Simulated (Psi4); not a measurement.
# HF/def2-TZVPP run of H3NO (hydroxylamine)

Aim: the vertical ionisation energy of H3NO (hydroxylamine) at HF/def2-TZVPP, from 2 runs. 

The results are computed with Psi4 1.11.

2 further runs of the same task are left out: 2 set aside as unsound or not needed. Runs told in other sessions of the task aren't counted.

## Step 1: The structure to begin with

H3NO has 5 atoms, charge 0, and is taken as a singlet. SMILES: `NO`. The shape is that of a PBE0-D4/def2-TZVP optimisation. This is one conformer, not always the lowest.

Bond lengths: N1–O2 1.422 Å, N1–H3 1.016 Å, N1–H4 1.016 Å, O2–H5 0.960 Å. Angles: N1–O2–H5 102.8°, O2–N1–H3 104.5°, O2–N1–H4 104.5°, H3–N1–H4 106.0°.

## Step 2: Energy and gradient at HF/def2-TZVPP

Input file h3no.xyz:

```xyz
5
H3NO
N     -0.165120    -0.361290    -0.321170
O      0.364460     0.666040     0.508060
H     -0.162690    -1.190020     0.266770
H     -1.141650    -0.109840    -0.446210
H      1.105010     0.995100    -0.007440
```

Input file h3no_ase.py:

```python
import numpy as np
from ase.calculators.psi4 import Psi4
from ase.io import read

a = read('h3no.xyz')
calc = Psi4(atoms=a, method='hf', basis='def2-TZVPP', memory='2200MB', num_threads=1, charge=0, multiplicity=1, label='psi4-calc')
calc.psi4.set_options({'puream': True, 'e_convergence': 1e-09, 'd_convergence': 1e-08, 'scf_type': 'pk'})
a.calc = calc

forces = a.get_forces()
print(f'energy: {a.get_potential_energy():.6f} eV')
print('forces / eV A^-1')
print(np.round(forces, 5))
```

Run with:

```bash
$ python h3no_ase.py
```

psi4-calc.dat:

```text
[...]
  Running in c1 symmetry.
[...]
  Nuclear repulsion =   39.593666393662183
[...]
  Multiplicity = 1
[...]
  Nalpha       = 9
  Nbeta        = 9
[...]
    Number of basis functions: 104
[...]
   @RHF iter   1:  -130.98533537918081   -6.39197e-01   3.55392e-03 DIIS/ADIIS
[...]
   @RHF iter  11:  -131.04905921225722   -3.06954e-12   2.89453e-09 DIIS
[...]
    Orbital Energies [Eh]
    ---------------------
    Doubly Occupied:
       1A    -20.582502     2A    -15.602576     3A     -1.399153
       4A     -1.077771     5A     -0.690304     6A     -0.677218
       7A     -0.621317     8A     -0.481077     9A     -0.425741
[...]
  @RHF Final Energy:  -131.04905921225722
   => Energetics <=
    Nuclear Repulsion Energy =             39.5936663936621827
    One-Electron Energy =                -258.1701351660692012
    Two-Electron Energy =                  87.5274095601497919
    Total Energy =                       -131.0490592122572480
[...]
 Multipole Moments:
 ------------------------------------------------------------------------------------
     Multipole            Electronic (a.u.)      Nuclear  (a.u.)        Total (a.u.)
 ------------------------------------------------------------------------------------
 L = 1.  Multiply by 2.5417464519 to convert [e a0] to [Debye]
 Dipole X            :          0.3467322           -0.4672831           -0.1205510
 Dipole Y            :          0.5349632           -0.7320415           -0.1970783
 Dipole Z            :          0.3338599           -0.4650567           -0.1311968
 Magnitude           :                                                    0.2656784
[...]
  -Total Gradient:
     Atom            X                  Y                   Z
    ------   -----------------  -----------------  -----------------
       1        0.011221813597    -0.001973085396    -0.018403828602
       2       -0.014049237567     0.003910038205     0.025122580441
       3       -0.000539374678    -0.011850531650     0.009154356949
       4       -0.014526509507     0.003561730480    -0.001022478087
       5        0.017893308156     0.006351848361    -0.014850630702
[...]
```

Standard output:

```text
energy: -3566.026538 eV
forces / eV A^-1
[[-0.57705  0.10146  0.94636]
 [ 0.72244 -0.20106 -1.29186]
 [ 0.02774  0.60938 -0.47074]
 [ 0.74698 -0.18315  0.05258]
 [-0.92011 -0.32663  0.76365]]
```

It took 5.4 s on 1 thread of Intel Xeon 6975P-C (Granite Rapids), shared host; peak memory 0.43 GiB.

## Step 3: The doublet cation, same level

Input file h3no.json:

```json
{
  "schema_name": "qcschema_input",
  "schema_version": 1,
  "molecule": {
    "schema_name": "qcschema_molecule",
    "schema_version": 2,
    "symbols": ["N", "O", "H", "H", "H"],
    "geometry": [-0.31203158, -0.68273915, -0.60692334, 0.68872958, 1.25863319, 0.96009425, -0.30743954, -2.24881188, 0.50412224, -2.15740583, -0.20756752, -0.84321469, 2.08816626, 1.88046647, -0.01405956],
    "molecular_charge": 1,
    "molecular_multiplicity": 2,
    "fix_symmetry": "c1"
  },
  "driver": "gradient",
  "model": {
    "method": "scf",
    "basis": "def2-TZVPP"
  },
  "keywords": {
    "reference": "uhf",
    "puream": true,
    "e_convergence": 1e-09,
    "d_convergence": 1e-08,
    "scf_type": "pk",
    "maxiter": 100,
    "scf_properties": ["MAYER_INDICES", "QUADRUPOLE", "WIBERG_LOWDIN_INDICES"]
  }
}
```

Run with:

```bash
$ psi4 --qcschema h3no.json -n 1 --memory 2200MB
```

stdout, cut to the lines that bear on the results:

```text
[...]
  Running in c1 symmetry.
[...]
  Nuclear repulsion =   39.593666455499566
[...]
  Multiplicity = 2
[...]
  Nalpha       = 9
  Nbeta        = 8
[...]
    Number of basis functions: 104
[...]
   @UHF iter   1:  -130.62180798132727   -2.75670e-01   3.41138e-03 DIIS/ADIIS
[...]
   @UHF iter  17:  -130.70327522133618   -3.06954e-12   5.04480e-09 DIIS
[...]
   @S^2 Observed:                7.615907375E-01
[...]
  @UHF Final Energy:  -130.70327522133618
   => Energetics <=
    Nuclear Repulsion Energy =             39.5936664554995659
    One-Electron Energy =                -251.6822484626839582
    Two-Electron Energy =                  81.3853067858481865
    Total Energy =                       -130.7032752213361846
  UHF NO Occupations:
  HONO-2 :    7  A 1.9986065
  HONO-1 :    8  A 1.9971612
  HONO-0 :    9  A 1.0000000
  LUNO+0 :   10  A 0.0028388
  LUNO+1 :   11  A 0.0013935
[...]
 Multipole Moments:
 ------------------------------------------------------------------------------------
     Multipole            Electronic (a.u.)      Nuclear  (a.u.)        Total (a.u.)
 ------------------------------------------------------------------------------------
 L = 1.  Multiply by 2.5417464519 to convert [e a0] to [Debye]
 Dipole X            :          0.1446437           -0.4672831           -0.3226395
 Dipole Y            :         -0.0287638           -0.7320415           -0.7608053
 Dipole Z            :         -0.2424166           -0.4650567           -0.7074733
 Magnitude           :                                                    1.0878600
 L = 2.  Multiply by 1.3450342976 to convert [e a0^2] to [Debye ang]
 Quadrupole XX       :        -17.4316199           13.1146978           -4.3169221
 Quadrupole XY       :        -10.4460658           12.7387379            2.2926722
[...]
  -Total Gradient:
     Atom            X                  Y                   Z
    ------   -----------------  -----------------  -----------------
       1        0.027352433414    -0.048205328372    -0.110559959856
       2       -0.000563833512     0.042944940817     0.065872598420
       3       -0.021265800747     0.017639310778     0.021386778941
       4       -0.002961729724    -0.002565141617     0.034689428888
       5       -0.002561069432    -0.009813781606    -0.011388846394
[...]
```

The result, in JSON:

```text
{
 "driver": "gradient",
 "model": {
  "method": "scf",
  "basis": "def2-TZVPP"
 },
 "success": true,
 "return_result": [0.027352433414409405, -0.04820532837202507, -0.11055995985555983, -0.0005638335116546767, 0.04294494081699628, 0.06587259842035026, -0.021265800746507427, 0.01763931077790143, 0.02138677894111457, -0.0029617297243191287, -0.002565141617330166, 0.03468942888849122, -0.0025610694319666005, -0.009813781605948396, -0.011388846394416147],
 "properties": {
  "calcinfo_nbasis": 104,
  "calcinfo_nmo": 104,
  "calcinfo_nalpha": 9,
  "calcinfo_nbeta": 8,
  "calcinfo_natom": 5,
  "nuclear_repulsion_energy": 39.593666455499566,
  "return_energy": -130.70327522133618,
  "return_gradient": [0.027352433414409405, -0.04820532837202507, -0.11055995985555983, -0.0005638335116546767, 0.04294494081699628, 0.06587259842035026, -0.021265800746507427, 0.01763931077790143, 0.02138677894111457, -0.0029617297243191287, -0.002565141617330166, 0.03468942888849122, -0.0025610694319666005, -0.009813781605948396, -0.011388846394416147],
  "scf_one_electron_energy": -251.68224846268396,
  "scf_two_electron_energy": 81.38530678584819,
  "scf_dipole_moment": [-0.3226394619235441, -0.7608052824418832, -0.7074733475043633],
  "scf_total_energy": -130.70327522133618,
  "scf_total_gradient": [0.027352433414409405, -0.04820532837202507, -0.11055995985555983, -0.0005638335116546767, 0.04294494081699628, 0.06587259842035026, -0.021265800746507427, 0.01763931077790143, 0.02138677894111457, -0.0029617297243191287, -0.002565141617330166, 0.03468942888849122, -0.0025610694319666005, -0.009813781605948396, -0.011388846394416147],
  "scf_iterations": 17
 }
}
```

Run time: 6 s. Hardware: 1 thread of Intel Xeon 6975P-C (Granite Rapids), shared host; peak memory 0.41 GiB.

## Step 4: Outcome

At HF/def2-TZVPP:

| quantity | value |
| --- | --- |
| singlet H3NO: total energy | -131.04906 Eh |
| singlet H3NO: dipole moment | 0.68 D |
| singlet H3NO: HOMO energy | -11.58 eV |
| singlet H3NO: LUMO energy | 3.65 eV |
| singlet H3NO: HOMO–LUMO gap | 15.24 eV |
| singlet H3NO: largest force on an atom | 1.494 eV/Å |
| doublet cation: total energy | -130.70328 Eh |
| doublet cation: HOMO energy (highest over α and β) | -22.11 eV |
| doublet cation: LUMO energy (lowest over α and β) | -7.50 eV |
| doublet cation: ⟨S²⟩ | 0.762 |
| doublet cation: largest force on an atom | 6.360 eV/Å |
| vertical ionisation energy (to the doublet cation) | 9.409 eV |

Removing an electron at fixed nuclei costs 9.41 eV (908 kJ/mol). The largest force (singlet H3NO) is 1.49 eV/Å: the shape isn't a stationary point for this species at this level. −ε(HOMO) before ionisation, 11.58 eV, is 2.18 eV above this ionisation energy.
